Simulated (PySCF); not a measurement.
**What binds to formamide, and how strongly**

Gas-phase complexes of formamide, each in one structure from a short search with a few starts, optimised by PBE0-D3(BJ)/def2-SVPD; other ways of binding may lie lower. Energies in kcal/mol, wB97M-D3(BJ)/def2-TZVPD, counterpoise-corrected (PySCF): interaction is complex less parts frozen as they stand in it, binding adds what it costs to deform them. Contacts are written partner···formamide; electrostatic, Pauli and orbital are terms of the uncorrected same energy, whose rest is dispersion or correlation.

1 other partner is left out, for which the search missed the form known or expected to bind best.

Frequency runs check only 8 of the 9 structures; these show no clear imaginary mode.

Order these partners of formamide by binding energy, strongest first: phosphine, LiF, AlCl, chlorine monofluoride, beryllium hydride, LiCl, hydrogen sulfide, dinitrogen, NaCl.

LiF (-34.2), LiCl (-32.7), NaCl (-27.7), beryllium hydride (-23.2), AlCl (-14.2), chlorine monofluoride (-7.6), hydrogen sulfide (-5.0), phosphine (-3.6), dinitrogen (-1.2).
| partner | contact | distance (Å) | binding | interaction | electrostatic | Pauli | orbital |
| --- | --- | --- | --- | --- | --- | --- | --- |
| LiF | Li···O | 1.88 | -34.2 | -39.0 | -59.3 | 48.5 | -27.0 |
| LiCl | Li···O | 1.85 | -32.7 | -35.4 | -46.9 | 31.8 | -18.8 |
| NaCl | Na···O | 2.21 | -27.7 | -29.9 | -43.4 | 30.1 | -15.2 |
| beryllium hydride | Be···O | 1.70 | -23.2 | -33.8 | -54.7 | 55.5 | -33.4 |
| AlCl | Al···O | 2.06 | -14.2 | -19.1 | -67.9 | 93.3 | -42.6 |
| chlorine monofluoride | Cl···O | 2.27 | -7.6 | -9.8 | -27.4 | 39.9 | -21.0 |
| hydrogen sulfide | H···O | 2.05 | -5.0 | -5.3 | -11.9 | 13.8 | -5.7 |
| phosphine | P···H | 2.65 | -3.6 | -3.7 | -6.6 | 7.3 | -3.0 |
| dinitrogen | N···H | 2.38 | -1.2 | -1.2 | -1.5 | 1.6 | -0.7 |

Time and hardware: 17 timed runs behind this (inputs of 8 to 10 atoms) needed 34 s to 9.6 min of wall time each (median 85 s), on one thread of various AMD EPYC, Arm Neoverse and Intel Xeon processors. The hosts were shared with other jobs, which can slow a run.
